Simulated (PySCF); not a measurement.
Isomers of C4H6. All species are isolated molecules in the gas phase. Strings in code marks are SMILES.

The S1 excitation (TDA) from two functionals at the same geometries (CAM-B3LYP-D3(BJ)/def2-TZVP), both in PySCF: PBE-D3(BJ)/def2-TZVP and CAM-B3LYP-D3(BJ)/def2-TZVP. Excitations are Tamm–Dancoff values on a coarser integration grid. The basis has no diffuse functions, so Rydberg states are missing or too high.

```
species              PBE-D3(BJ)/def2-TZVP (eV)  CAM-B3LYP-D3(BJ)/def2-TZVP (eV)
-------------------  -------------------------  -------------------------------
`C#CCC`                                   6.59                             6.72
`C1[C@H]2[C@@H]1C2`                       6.91                             7.62
`C=C1CC1`                                 6.32                             6.78
```

Over these rows, drawn at random from the members with no instability flagged (it was tested for open shells, ions and some series alone), PBE minus CAM-B3LYP-D3(BJ): mean -0.43 eV, from -0.71 eV to -0.13 eV.
